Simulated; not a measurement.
Rock-salt EuSe was calculated with PBEsol (plane waves, PAW).

Run with plane-wave cutoff 500 eV, 12×12×12 k mesh, Fermi–Dirac smearing 0.05 eV, spin-polarised with parallel moments, scalar-relativistic PAW data made under PBE.

Cell (relaxed at this level):

EuSe is taken in the cubic space group Fm-3m (No. 225), the rock salt structure, Pearson symbol cF8. Lattice parameters: a = 5.9741 Å, b = 5.9741 Å, c = 5.9741 Å, α = 90.00°, β = 90.00°, γ = 90.00°. Eu on 4a is coordinated by 6 Se at 2.987 Å (octahedral). Se on 4b sees 6 Eu at 2.987 Å (octahedral). (Neighbours: up to the widest gap in distance over summed covalent radii, below 1.35, at either atom; cation-cation and far metal-metal contacts left out.)
(The calculation used a cell of 2 atoms; values per cell refer to that cell.)

**Question.** Give the computed magnetic moment (largest site, within a sphere).

**Answer.** 
* **magnetic moment (largest site, within a sphere)**: 6.73 μB

The run finds no gap.

Note: the magnetic order was assumed, not searched for or taken from measurement; the 4f shell is treated without U or exact exchange, so its levels and filling can be wrong; the volume lies 10 % below that of the published cell.

Moments are spin moments.

Spin–orbit coupling is not included.

Computing time: about 2.4 core-minutes (a rough figure).
